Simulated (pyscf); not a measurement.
7 gas-phase steps of one pattern: four-centre exchange on the singlet surface, F/Cl/Br/I–H, O–Si/Ge/Sn broken and F/Cl/Br/I–Si/Ge/Sn, H–O formed. Optimised with ωB97X-D3(BJ)/def2-SVP in PySCF. Electronic energies in kJ/mol, from the separated reactants; ΔE‡ at ωB97M-D3(BJ)/def2-TZVP, beside the barrier at r²SCAN/def2-TZVP on the same structures. Rows were drawn at random from the steps of this pattern with a verified saddle, stable references and no exit in the data more than 5 kcal/mol lower.

```tsv
row	step	ΔE‡(r²SCAN)	ΔE‡
1	F–CH(F)–O–SiH₃ + HF -> HO–CH(F)–F + F–SiH₃	78.4	?
2	H₃Si–O–GeH₃ + HCl → HO–SiH₃ + Cl–GeH₃	44.5	51.6
3	H₃Si–O–SiH₃ + HF → F–SiH₃ + HO–SiH₃	65.9	74.6
4	F–SiH(F)–O–SiH₃ + HF → F–SiH(F)–F + HO–SiH₃	53.3	65.0
5	HO–Si(OH)(OH)–OH + HCl → HO–Si(OH)(OH)–Cl + H₂O	58.8	67.2
6	HCl + HO–Si(Cl)(Cl)–Cl -> Cl–Si(Cl)(Cl)–Cl + H₂O	99.7	110.3
7	HO–Si(OH)(Cl)–Cl + HCl -> HO–Si(Cl)(Cl)–Cl + H₂O	74.0	81.2
```

From a straight line through the complete rows, estimate the missing barrier and say how far the line can be trusted.

Over the 6 complete rows the means are +66.0 (ΔE‡(r²SCAN)) and 75.0 (ΔE‡); least squares gives b = 1.03 and a = 7.0 kJ/mol, with residuals of 1.6 kJ/mol (root mean square; largest 3.1, row 4). For row 1: 7.0 + 1.03 × (+78.4) = 87.8 kJ/mol. The computed barrier is 88.6 kJ/mol, 0.8 over the line. The line follows these rows closely. Each barrier is that of the saddle found. Elements up to Kr have no core potential and no relativistic terms here.
